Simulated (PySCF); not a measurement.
Molecule: `F[C@@H](C#C)Cl`, C3H2ClF.

Molfile (atoms numbered from 1):
```
C3H2ClF
     RDKit          3D

  7  6  0  0  0  0  0  0  0  0999 V2000
    1.4603    0.0301    0.9812 C   0  0  0  0  0  0  0  0  0  0  0  0
    0.4799    0.0193    0.2742 C   0  0  0  0  0  0  0  0  0  0  0  0
   -0.6759   -0.0130   -0.6102 C   0  0  2  0  0  0  0  0  0  0  0  0
   -0.8871    1.1913   -1.1845 F   0  0  0  0  0  0  0  0  0  0  0  0
   -2.1386   -0.5000    0.2963 Cl  0  0  0  0  0  0  0  0  0  0  0  0
    2.3257    0.0420    1.6191 H   0  0  0  0  0  0  0  0  0  0  0  0
   -0.5457   -0.7645   -1.4044 H   0  0  0  0  0  0  0  0  0  0  0  0
  1  2  3  0
  2  3  1  0
  3  4  1  0
  3  5  1  0
  1  6  1  0
  3  7  1  6
M  END
```

Geometry PBE0-D3(BJ)/def2-SVP throughout; GIAO in PySCF 2.14.0 with density-fitted response routines, gas phase, one conformer, non-relativistic; equivalent atoms averaged; functional PBE0.

Problem. How do the shifts δ (against TMS, CFCl3, HCl at the same level) depend on the basis set? (ppm; last column core-seconds on shared hosts with different chips, so compare them loosely)

Solution. 
```csv
basis set,functions,C3,C1,C2,F4,Cl5,H7,H6,core-s
STO-3G,31,75.5,74.4,55.5,-90.8,85.3,4.18,3.24,1.6
6-31G,53,90.2,80.1,73.2,-148.3,258.6,6.60,3.03,3.2
pcSseg-0,53,99.7,94.7,82.6,-166.4,252.5,6.71,3.24,2.9
6-31G*,78,88.0,76.5,69.6,-139.1,250.4,6.41,2.66,4.3
def2-SVP,84,89.3,80.0,73.7,-133.3,249.9,6.25,2.65,4.2
cc-pVDZ,84,91.1,80.3,74.6,-136.5,261.2,6.32,2.72,4.6
pcSseg-1,102,92.5,87.3,79.6,-145.5,298.9,6.39,2.99,5.5
aug-cc-pVDZ,137,89.7,77.4,73.8,-132.2,291.0,6.74,2.88,8.4
"6-311+G(2d,p)",155,91.5,84.6,80.4,-142.3,308.6,6.67,2.85,9.9
def2-TZVP,173,93.4,84.1,80.5,-140.4,308.8,6.57,2.82,12
cc-pVTZ,182,92.7,84.3,79.3,-140.9,282.8,6.57,2.76,12
IGLO-III,204,94.3,86.3,82.1,-142.0,312.0,6.66,2.86,13
pcSseg-2,215,95.5,87.8,83.0,-142.1,306.3,6.56,2.80,13
```

Problem. Which nucleus moves most, in ppm?

Solution. Cl5 (chlorine bonded to C): from 85.3 ppm with STO-3G to 312.0 ppm with IGLO-III. The smallest spread is 0.59 ppm, at H6. Proton shifts span only some 12 ppm, so a few tenths of a ppm matter as much there as several ppm in carbon.

Problem. Taking the largest basis, pcSseg-2 (215 functions), as the yardstick, rank the others by their worst heavy-atom deviation.

Solution. def2-TZVP 3.7 ppm (173 functions), 6-311+G(2d,p) 3.9 ppm (155 functions), IGLO-III 5.7 ppm (204 functions), pcSseg-1 7.4 ppm (102 functions), aug-cc-pVDZ 15.3 ppm (137 functions), cc-pVTZ 23.5 ppm (182 functions), cc-pVDZ 45.0 ppm (84 functions), 6-31G 47.7 ppm (53 functions), pcSseg-0 53.8 ppm (53 functions), 6-31G* 55.9 ppm (78 functions), def2-SVP 56.3 ppm (84 functions), STO-3G 221.0 ppm (31 functions).

A small basis that lands close on one nucleus may do so by chance; judge by the trend and by all nuclei.
